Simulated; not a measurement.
Frontier orbitals of C₄H₅F, SMILES `C=C=CCF`.

Cartesian coordinates in Å:
```
C 0.929 0.451 -1.827
C 0.584 -0.053 -0.681
C 0.234 -0.541 0.474
C -0.900 0.002 1.275
F -1.852 -0.983 1.487
H 0.510 0.072 -2.754
H 1.648 1.261 -1.892
H 0.785 -1.378 0.896
H -0.558 0.332 2.262
H -1.380 0.837 0.760
```

Charge 0, multiplicity 1. All single points use the PBE0-D4/def2-TZVP geometry. It is one conformer, not always the lowest. Basis def2-TZVPP, the Gaussian-basis code of the program.

```json
{"functional": "ωB97X-V", "HOMO (eV)": "-10.20", "LUMO (eV)": "2.21"}
```

(1) Give HOMO and LUMO (eV) with LDA (SPW92), PBE, revPBE, BLYP, r2SCAN, B97M-V, PBE0, B3LYP, r2SCANh, r2SCAN0, HSE06 (plane-wave form), BHLYP, CAM-B3LYP, LC-ωPBE, ωB97M-V, HF. (Estimate.)

Answers

(1) The calculation gave: 
```tsv
functional	HOMO	LUMO
LDA (SPW92)	-6.83	-1.28
PBE	-6.67	-1.07
revPBE	-6.61	-0.98
BLYP	-6.54	-0.94
r2SCAN	-6.89	-0.81
B97M-V	-6.90	-0.75
PBE0	-7.86	-0.04
B3LYP	-7.65	-0.29
r2SCANh	-7.34	-0.45
r2SCAN0	-8.01	0.10
HSE06 (plane-wave form)	-7.46	-0.42
BHLYP	-8.92	1.08
CAM-B3LYP	-9.21	1.10
LC-ωPBE	-10.59	2.29
ωB97M-V	-10.09	2.06
HF	-10.49	3.74
```

B3LYP here is the variant with VWN-RPA as its local correlation; programs differ in this. LC-ωPBE has ω = 0.4 bohr⁻¹. Positive LUMOs are unbound and depend on the basis.

Wall-clock times of runs on this molecule (10 atoms): LC-wPBE/def2-TZVPP single point, 1.9 s; PBE0-D4/def2-TZVPP single point, 2 s; wB97X-V/def2-TZVPP single point, 5.5 s; wB97M-V/def2-TZVPP single point, 8 s; PBE0-D4/def2-TZVP relaxation, 32 s; PBE0-D4/def2-TZVP vibrational analysis, 1.7 min. They ran on 4 threads (processor not recorded). The program was a development build.
